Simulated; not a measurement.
CHF3, singlet: reading a ladder of total energies

Geometry: MP2(full)/6-31G*, from the G2/97 set.

```
atom    x (Å)    y (Å)    z (Å)
   C   0.0000   0.0000   0.3667
   H   0.0000   0.0000   1.4552
   F   0.0000   1.2582  -0.1030
   F   1.0896  -0.6291  -0.1030
   F  -1.0896  -0.6291  -0.1030
```

Basis 6-31G. Correlated methods freeze the noble-gas cores, which leaves 26 electrons in 34 orbitals. Prefix R: restricted or restricted open-shell reference.

Full CI isn't at hand for all of this; RCCSDT(Q) serves as the reference, and is uncertain by about the last step of the cluster series.

Runs differ by some tens of microhartree through their thresholds, so steps under 0.03 kcal/mol mean nothing.

| level | total energy (hartree) |
| --- | --- |
| RHF | -336.657199 |
| RMP2 | -337.107424 |
| RCCSD | -337.113276 |
| RCCSD(T) | -337.121360 |
| RCCSDT | -337.121854 |
| RCCSDT(Q) | -337.123122 |

Task: What is the correlation energy at RCCSDT(Q), and what share of it do RMP2 and RCCSD recover?

Result: E(corr) = -337.123122 − (-336.657199) = -0.465923 hartree = -12.678 eV. RMP2: -0.450225 / -0.465923 = 96.63 %. RCCSD: -0.456077 / -0.465923 = 97.89 %.

Task: By how many kcal/mol does RCCSD(T) miss RCCSDT(Q) (1 hartree = 627.509 kcal/mol), and which steps make up the rest?

Result: -337.121360 − (-337.123122) = 0.001762 hartree = 1.11 kcal/mol. Steps: RCCSDT − RCCSD(T) = -0.31, RCCSDT(Q) − RCCSDT = -0.80 kcal/mol. Differences between like states or geometries often cancel part of this.

Timing: 17 timed runs behind this (inputs of 5 atoms) took 0.34 to 16 s of wall time each (median 1.1 s), on one thread of AMD EPYC 7R13. Of these: CCSD(T)/6-31G, 0.67 s; CCSDT(Q)/6-31G, 16 s. Launch command: `dft run in.yaml --threads 1 --pin off --events-out ev --progress --plain --max-ram 4096MiB --backend cpu`. Each time covers all that its run computed. The hosts were shared, and the program was a development build.
